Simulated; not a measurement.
Consider the substitution at a C–O bond: `FCOCS` + NH₃ → `NCS` + `OCF`.

Isolated molecules relaxed with PBE0-D4/def2-TZVP; ΔE leaves out vibrations. CCSD(T)/CBS adds triple-zeta CCSD(T) − MP2 to the extrapolated MP2 energy (def2 sets, frozen cores). This one scheme is used for every species. DFT in def2-TZVPP. B3LYP here is the variant with VWN-RPA as its local correlation; programs differ in this. Each species was taken in one conformer, which may not be the lowest.

```csv
level,ΔE (kJ/mol)
LDA (SPW92),1.4
PBE-D4,0.5
BLYP-D4,3.8
BHLYP-D4,1.6
B2PLYP,1.5
BLYP,1.6
B3LYP,0.4
CCSD/CBS(def2),-0.3
```

(1) What does CCSD(T)/CBS give? (Estimate.)

(2) What do rigid-rotor, harmonic-oscillator terms from PBE0-D4/def2-TZVP frequencies (298.15 K, 1 bar) make of the CCSD(T)/CBS value? (An estimate is asked.)

Largest T1 diagnostic among the species: 0.012.

Answers

(1) Computed: +1.1 kJ/mol. The listed levels differ from it by 0.3, -0.6, 2.7, 0.5, 0.4, 0.5, -0.7, -1.4 kJ/mol.

(2) Computed: ΔZPE = +4.6 kJ/mol, ΔH = +3.4 kJ/mol, ΔS = 15 J/(mol·K), ΔG = -1.2 kJ/mol. Modes under 50 cm⁻¹ make the entropy rough.

Leaving LDA and LC-ωPBE aside and taking each functional with its dispersion term where it has one, the values, not all of them listed here, spread over 7.1 kJ/mol, from PBE-QIDH to B97M-V.

CCSD(T)/CBS has its own doubt, a few kJ/mol and more with outer-core shells, so smaller differences from it don't rank the levels.

Wall-clock times of runs on species here (4 to 10 atoms): BLYP-D4/def2-TZVPP single point (4 runs), 0.46 to 1.4 s each; PBE0-D4/def2-TZVP vibrational analysis (4 runs), 7.5 to 97 s each. They ran on 2 to 4 threads of various AMD EPYC, Arm Neoverse and Intel Xeon processors (where recorded). Some hosts were shared with other jobs. The program was a development build.
